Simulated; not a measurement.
The same path of H2O + H5NSi (10 atoms, charge 0, multiplicity 1) was run 3 times with different band settings. Lost on the way: Si1–H2, O8–H10. Made: Si1–O8, H2–H10.

All numbers below come from RKS PBE-D4/6-31G*.

Relaxed end points:

```xyz
10
Properties=species:S:1:pos:R:3
Si 0.362 -0.073 -0.146
H 0.517 0.018 1.340
H 1.734 -0.304 -0.729
H -0.188 1.186 -0.725
N -0.809 -1.364 -0.476
H -0.539 -2.298 -0.157
H -1.110 -1.431 -1.452
O -2.774 0.145 1.009
H -2.278 -0.537 0.485
H -2.561 -0.102 1.930
```

```xyz
10
Properties=species:S:1:pos:R:3
Si -0.331 0.156 -0.662
H -1.303 -1.224 3.092
H 1.062 0.528 -0.254
H -0.645 0.692 -2.033
N -0.658 -1.540 -0.809
H -0.324 -2.217 -0.124
H -0.761 -1.954 -1.734
O -1.245 0.861 0.561
H -2.194 0.638 0.490
H -1.247 -0.700 2.553
```

Common settings: movable images 5; climbing image yes; optimiser quadratic models (default); start path through a guess of the saddle point; iteration limit 60; end points relaxed.

| run | spring | force threshold |
| --- | --- | --- |
| 1 | 5.0 eV/Å² | 0.05 eV/Å |
| 2 | 5.0 eV/Å² | 0.5 eV/Å |
| 3 | 20.0 eV/Å² | 0.05 eV/Å |

**Question.** What does each run give, and how far can it be trusted?

**Answer.** Run 1: converged after 39 iterations, highest image 1.397 eV above the first end. Beside the main top the profile has a ripple of under 15 meV (maxima at images 2, 4), which may be a very shallow well or noise. Neighbouring images differ by up to 2.1 eV, so the band resolves the path poorly. A vibrational analysis at the climbing image gives one clearly imaginary mode, 1282i cm⁻¹: a first-order saddle point.
Run 2: converged after 16 iterations, highest image 1.457 eV above the first end. The threshold of 0.5 eV/Å is loose, so the images may lie well off the minimum-energy path. Beside the main top the profile has a ripple of under 15 meV (maxima at images 2, 4), which may be a very shallow well or noise. Neighbouring images differ by up to 2.0 eV, so the band resolves the path poorly. The order of the stationary point at the top wasn't checked.
Run 3: converged after 35 iterations, highest image 1.397 eV above the first end. Beside the main top the profile has a ripple of under 15 meV (maxima at images 2, 4), which may be a very shallow well or noise. Neighbouring images differ by up to 2.1 eV, so the band resolves the path poorly. Another band between the same ends (5 images) ends at a top of the same energy, where a vibrational analysis finds 1 clearly imaginary mode.
The orbitals stay closed-shell, which can raise the energy where a bond breaks towards radicals; this wasn't checked here.

Wall times: PBE-D4/6-31G* relaxation (2 runs, 10 atoms), 24 to 36 s each; PBE-D4/6-31G* vibrational analysis, 71 s; PBE-D4/6-31G* path search (3 runs, 10 atoms), 2.5 to 5.8 min each. They ran on one thread of Arm Neoverse V1. Launch command: `dft run input.yaml --threads 1 --pin off --max-ram 2048MiB --backend cpu --events-out ev --progress --plain --runs-dir out`. Each time covers all that its run computed. The hosts were shared, and the program was a development build.
